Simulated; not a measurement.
**What each rung costs, and what it gives**

The pair of NH3 (SMILES N, atoms 1–4) and CH2F2 (SMILES FCF, atoms 5–9), both closed shells, in one local arrangement (a lower one may exist), relaxed at PBE0-D4/def2-TZVP:

N1  (0.022, -0.020, -1.805)
H2  (0.760, -0.298, -2.441)
H3  (-0.793, -0.575, -2.035)
H4  (-0.207, 0.944, -2.018)
F5  (-0.130, 1.256, 1.954)
C6  (0.110, -0.038, 1.622)
F7  (-0.974, -0.773, 1.980)
H8  (0.245, -0.107, 0.539)
H9  (0.968, -0.388, 2.203)
(Å)

Interaction energies are counterpoise-corrected; the time is that of the whole pair.

Basis: as named in each row; cores frozen in the correlated methods. B3LYP uses VWN-RPA correlation. Extrapolation: Hartree–Fock as exp(−7.88 √X), correlation as X^−2.97.

Times are rough, for one single point on 4 threads of a shared host (Arm Neoverse V1).

The estimate by CCSD(T) at an estimated basis limit (MP2 extrapolated from triple and quadruple zeta, plus CCSD(T) − MP2 in triple zeta) is -2.97 kcal/mol.

| method | basis | time (s) | interaction energy (kcal/mol) | method less estimate |
| --- | --- | --- | --- | --- |
| HF | STO-3G | under 1 | -0.85 | 2.13 |
| PBE-D4 | STO-3G | under 1 | -2.24 | 0.73 |
| SPW92 | def2-SVP | under 1 | -5.26 | -2.29 |
| B3LYP-D4 | 6-31G | under 1 | -5.06 | -2.09 |
| PBE-D4 | def2-SVP | under 1 | -3.72 | -0.75 |
| PBE0-D4 | def2-SVP | under 1 | -3.90 | -0.93 |
| PBE-D4 | def2-TZVPPD | 2 | -3.22 | -0.25 |
| revPBE-D4 | def2-TZVPPD | 2 | -2.68 | 0.30 |
| BLYP-D4 | def2-TZVPPD | 2 | -2.76 | 0.21 |
| wB97M-V | def2-SVP | 2 | -3.41 | -0.44 |
| CCSD(T) | def2-SVP | 2 | -2.41 | 0.56 |
| PBE0-D4 | def2-TZVPPD | 2 | -3.27 | -0.30 |
| HSE06-D4 | def2-TZVPPD | 2 | -3.27 | -0.29 |
| B3LYP-D4 | def2-TZVPPD | 2 | -3.06 | -0.09 |
| r2SCAN-D4 | def2-TZVPPD | 3 | -2.67 | 0.30 |
| B2PLYP | def2-TZVPPD | 4 | -2.51 | 0.47 |
| wB97X-V | def2-TZVPPD | 6 | -2.97 | 0.00 |
| wB97M-V | def2-TZVPPD | 6 | -2.92 | 0.06 |
| B97M-V | def2-TZVPPD | 6 | -2.84 | 0.13 |
| MP2 | def2-QZVPPD | 13 | -2.80 | 0.17 |
| CCSD(T) | def2-TZVPPD | 130 | -2.73 | 0.25 |

No T1 diagnostic of these runs exceeds 0.012.
